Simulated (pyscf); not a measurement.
H₂N–NH–InH₂ + hydrogen (H₂) → H₂N–NH₂ + InH₃, a four-centre exchange (singlet surface; In–N, H–H broken, H–N, H–In formed). Optimised with ωB97X-D3(BJ)/def2-SVP in PySCF. Energies in kcal/mol from the separated reactants.

Small-basis levels: PySCF, no dispersion term, spherical d functions. AM1 to PM7: differences of heats of formation from MOPAC, which are fitted to 298 K values and so differ in kind from electronic energies by zero-point and thermal terms. GFN2-xTB: tblite. Cost: rough CPU time at the saddle relative to B3LYP/6-31G*+LANL2DZ, from one job on a shared machine.

```tsv
level	barrier	reaction energy	cost
HF/6-31G*+LANL2DZ	29.1	-4.9	0.1
MP2/6-31G*+LANL2DZ	…	+8.1	0.2
SVWN5/6-31G*+LANL2DZ	8.3	+5.8	0.9
BP86/6-31G*+LANL2DZ	17.8	+6.1	1
PBE/6-31G*+LANL2DZ	16.5	+6.0	1
B3LYP/LANL2DZ	21.3	+9.7	0.9
B3LYP/6-311+G**+LANL2DZ	19.4	+2.3	2
GFN2-xTB	7.4	-7.3	–
AM1	21.4	-5.2	–
PM3	33.1	+26.0	–
PM6	…	+41.7	–
PM7	43.7	+51.7	–
ωB97M-D3(BJ)/def2-TZVP	…	-3.0	–
```

Problem. What belongs in the gaps?

Solution. 
- MP2/6-31G*+LANL2DZ, barrier: 26.4
- PM6, barrier: 35.4
- ωB97M-D3(BJ)/def2-TZVP, barrier: 18.0

Against the last row the barrier runs from -10.6 (GFN2-xTB) to +25.6 kcal/mol (PM7). At PM6, PM7 this geometry lies under one side, so the entry may be no barrier of that level: it is a single point on another level's saddle. ωB97M-D3(BJ)/def2-TZVP has limits of its own. On the product side the descent ends in an adduct with a In–N contact, 22.8 kcal/mol under the separated species and 41.0 kcal/mol under the saddle at ωB97X-D3(BJ)/def2-TZVP. What is counted as broken (In–N) persists as a longer contact in the product adduct; parting that adduct is a step of its own. At the saddle there is also a short H–In contact that neither side keeps. H₂N–NH–InH₂ lies 43.7 kcal/mol over its isomer H₂N–InH–NH₂ (electronic energy, ωB97M-D3(BJ)/def2-TZVP). This is the saddle that the search found; another between the same sides may lie lower. In the def2 sets elements past Kr carry core potentials, without spin-orbit coupling.
